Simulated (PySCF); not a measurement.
# Protonation sites of tert-butylamine

System: tert-butylamine, `CC(C)(C)N` (C4H11N). Non-hydrogen atoms are numbered in `[CH3:1][C:2]([CH3:3])([CH3:4])[NH2:5]`.

Computed at ωB97X-D3(BJ)/def2-TZVP // PBE0-D3(BJ)/def2-SVP with PySCF (density fitting, grid level 2). Zero-point and thermal terms (298.15 K, 1 bar) come from unscaled PBE0-D3(BJ)/def2-SVP harmonic frequencies, with soft modes damped to free rotors in the entropy.

```csv
site,product,PA / eV,GB / eV
N5 (amine nitrogen),CC(C)(C)[NH3+],9.81,9.45
```

PA is −ΔH and GB is −ΔG of B + H⁺ → BH⁺ in the gas phase. Sites whose products fell apart, merged with another or lost in a GFN2-xTB screen aren't listed.

In acetonitrile the product from N5 is solvated 2.62 eV more strongly than the parent (electrostatics only).

Measured values (NIST Chemistry WebBook, evaluated or the median of agreeing entries): proton affinity (−ΔH) 934 kJ/mol (computed 946, difference 12); gas-phase basicity (−ΔG) 900 kJ/mol (computed 912, difference 12).

Run with `OMP_NUM_THREADS=1 python redox_run.py task.json out` on 1 thread of AMD EPYC 7R43 64-Core, a shared host. Structures, frequencies and single points: 13 min of wall time.
